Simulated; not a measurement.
We consider rock-salt MgSe, described by r²SCAN0 (PAW).

Numerical settings: plane-wave cutoff 520 eV, 8×8×8 k mesh, Fermi–Dirac smearing 0.01 eV, scalar-relativistic PAW data made under PBE.

Cell (relaxed at this level):

```yaml
crystal:
  lattice:
    - [0.00000, 2.72598, 2.72598]
    - [2.72598, 0.00000, 2.72598]
    - [2.72598, 2.72598, 0.00000]
  atoms:
    - { symbol: Mg, position: [0.00000, 0.00000, 0.00000] }
    - { symbol: Se, position: [0.50000, 0.50000, 0.50000] }
```

**Question.** What does this level give for the smallest direct gap on the k points sampled, band gap and pressure derivative B′ of the bulk modulus?

**Answer.** 
* **smallest direct gap on the k points sampled**: 4.82 eV
* **band gap**: 3.81 eV (on the SCF k mesh) (indirect)
* **pressure derivative B′ of the bulk modulus**: 4.0

Spin–orbit coupling is not included.

The computed numbers hold no vibrational or temperature effects.

Cost on a shared machine: about 11 core-minutes (a rough figure).
